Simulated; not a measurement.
A run for the program: R-CCSD(T)/aug-cc-pVDZ on CH4 (SMILES C).

Input:
```yaml
crystal:
  periodic: [false, false, false]
  atoms:
    - {symbol: C, position_ang: [0.01115426, -0.01386974, -0.44916871]}
    - {symbol: H, position_ang: [0.57465502, 0.14076704, 0.46940554]}
    - {symbol: H, position_ang: [0.58796746, 0.34760544, -1.29957537]}
    - {symbol: H, position_ang: [-0.19266256, -1.07662218, -0.57515471]}
    - {symbol: H, position_ang: [-0.93059133, 0.53087423, -0.39220906]}
basis:
  gaussian:
    orbitals: aug-cc-pVDZ
magnetization: {spin_polarized: false}
correlation: {method: ccsd_t, electrons: outside_noble_gas}
scf: {lower_state_search: off}
```

Question: Give the final energy of this run.

Answer: -40.3954 hartree (reference determinant -40.1996, T1 diagnostic 0.007).
